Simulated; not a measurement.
System: fluorosilane, sum formula SiH$_{3}$F, charge 0, multiplicity 1. 
Structure (B3LYP-D3(BJ)/def2-TZVP minimum search):
SMILES: [SiH3]F
```xyz
5

Si    -0.4984     0.0049     0.0640
F      1.0946    -0.0107    -0.1405
H     -0.9841     1.3772    -0.1865
H     -1.0980    -0.9433    -0.8970
H     -0.7911    -0.4059     1.4523
```

Basis-set convergence of Hartree-Fock and MP2 correlation energies (hartree) with the program. Correlated levels leave the core frozen unless marked. Spin-orbit coupling is left out. No relativistic terms.

```tsv
basis	functions	E(HF)	E(corr, MP2)
aug-cc-pV(D+d)Z	82	-390.18820	-0.31697
aug-cc-pV(T+d)Z	170	-390.23302	-0.39384
aug-cc-pV(Q+d)Z	307	-390.24476	-0.42267
```

Extrapolating the two largest sets (X = 3 and 4) as X^-3: E(corr) = (64·(-0.42267) - 27·(-0.39384))/37 = -0.4437 Eh, an estimate of the basis-set limit. The largest set recovers 95.3 % of it, the smallest 71.4 %.
